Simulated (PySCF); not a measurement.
## Run times of cluster calculations

Single jobs in PySCF with density fitting, those on clusters of several parts including the runs of the parts alone, on shared hosts, each launched as `OMP_NUM_THREADS=1 python cluster_run.py task.json out`; times are rough.

```tsv
system (of a reaction: its main species)	parts or species	job	basis functions	threads × CPU	wall time	peak memory (GiB)
formaldehyde and chloride	2	NMR shieldings, PBE0/aug-pcSseg-2, charges and field gradients	209	1 × Arm Neoverse N1	32 s	0.74
methane and hydrogen sulfide	2	interaction energy with counterpoise and decomposition, PBE0-D3(BJ)/def2-TZVPD	137	1 × Arm Neoverse N1	11 s	0.67
InP2H4F	4	reaction energy, PBE0-D3(BJ)/def2-TZVPD	218	1 × Arm Neoverse N1	37 s	0.75
C2H6BeO	4	reaction energy, PBE0-D3(BJ)/def2-TZVPD	190	1 × Arm Neoverse N1	16 s	0.58
carbon dioxide and carbon monoxide	2	interaction energy with counterpoise and decomposition, PBE0-D3(BJ)/def2-TZVPD	194	1 × Arm Neoverse N1	25 s	0.77
```

```json
{"system (of a reaction: its main species)": "AlBrF2", "parts or species": "4", "job": "reaction energy, RI-MP2/def2-TZVPD", "basis functions": "180", "threads × CPU": "1 × Arm Neoverse N1"}
{"system (of a reaction: its main species)": "SiGeH5Cl", "parts or species": "3", "job": "reaction energy, PBE0-D3(BJ)/def2-TZVPD", "basis functions": "188", "threads × CPU": "1 × Arm Neoverse N1"}
{"system (of a reaction: its main species)": "2 × hydrogen fluoride", "parts or species": "2", "job": "excited states, CAM-B3LYP/def2-TZVPD, 6 singlets, 2 triplets, polarisability", "basis functions": "98", "threads × CPU": "1 × Arm Neoverse N1"}
```

(1) Estimate wall time and peak memory of the jobs in the second table.

## Answers

(1) AlBrF2, reaction energy: 6.9 s, 0.41 GiB; SiGeH5Cl, reaction energy: 20 s, 0.64 GiB; 2 × hydrogen fluoride, excited states: 5 s, 0.48 GiB.
